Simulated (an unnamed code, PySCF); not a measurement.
Potential energy curve for Si₂, singlet (an excited spin state: the ground state is a triplet).

FCI = full CI/cc-pVDZ, frozen core in the unnamed code; RKS-PBE = restricted PBE/cc-pVDZ (unnamed code); RKS-LDA (SVWN5)/6-31G* = restricted LDA (SVWN5)/6-31G*, spherical d (PySCF 2.14.0).

Energies are in eV, each relative to the lowest point of its own curve between 2.23 and 2.81 Å, where full CI is lowest.

```tsv
R / Å	FCI	RKS-PBE	RKS-LDA (SVWN5)/6-31G*
2.23	0.068	0.058	0.205
2.31	0.000	0.000	0.000
2.40	0.013	0.015	0.036
2.53	0.143	0.153	0.200
2.64	0.316	0.341	0.403
2.81	0.631	0.699	0.779
3.00	0.990	1.139	1.231
3.24	1.384	1.687	1.790
3.56	1.755	2.338	2.456
3.95	2.002	2.972	3.111
```

The LDA value at 2.23 Å lies off the smooth curve: at this and shorter distances the LDA scan jumps between different self-consistent solutions, so it does not show a steeper repulsive wall. At the longest distance, 3.95 Å, RKS-LDA (SVWN5)/6-31G* lies highest above its minimum (3.111 eV) and FCI lowest (2.002 eV).

The scan ran from 1.59 to 7.59 Å (full CI only to 4.33 Å); beyond the distances shown full CI changes its symmetry label. The restricted form behind RKS-PBE, RKS-LDA (SVWN5)/6-31G* keeps the bonding electrons paired and can't separate into open-shell fragments.
